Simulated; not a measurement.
One composition, many first guesses: Methanethiol, drawn as CS. Multiplicity 1 throughout.

Start A:

```xyz
6

C     -0.5042    -0.0129     0.0021
S      1.1285     0.7885    -0.0933
H     -0.6055    -0.5282     0.9528
H     -1.2396     0.7822    -0.0680
H     -0.6233    -0.7022    -0.8279
H      1.8443    -0.3273     0.0342
```
Charge 0, spin multiplicity 1.

The numbers are results of PBE/def2-TZVP, restricted, not measurements.

```csv
,start,first stationary point,final structure,point group; torsions H3-C1-S2-H6 (°),ΔE (kcal/mol)
A,torsions set: H3-C1-S2-H6 = 60 deg,minimum,same bonds,Cs; 62,0.0
B,torsions set: H3-C1-S2-H6 = -60 deg,minimum,same bonds,Cs; -62,0.0
C,reference geometry (rough xTB geometry),minimum,same bonds,Cs; 62,0.0
D,flat 2D drawing taken as the geometry,minimum,same bonds,Cs; -62,0.0
E,torsions set: H3-C1-S2-H6 = 0 deg,minimum,same bonds,Cs; 62,0.0
F,torsions set: H3-C1-S2-H6 = 120 deg,minimum,same bonds,Cs; 62,0.0
G,torsions set: H3-C1-S2-H6 = 90 deg,minimum,same bonds,Cs; 62,0.0
H,torsions set: H3-C1-S2-H6 = 180 deg,minimum,same bonds,Cs; -180,0.0
```

ΔE is the electronic energy of the final structure above the lowest one found. Bonds are judged by distance (1.2 times the sum of covalent radii, 1.32 for bridging hydrogen, 1.5 where pieces are held stiffly; atoms across a flat four-ring of two O, N, S or halogen bridges, and doubly bridged s-block atoms, are not joined). These are local relaxations, not a global search.
D: The run left the plane of its flat start without a push: numerical noise or an electronic solution of lower symmetry broke it.
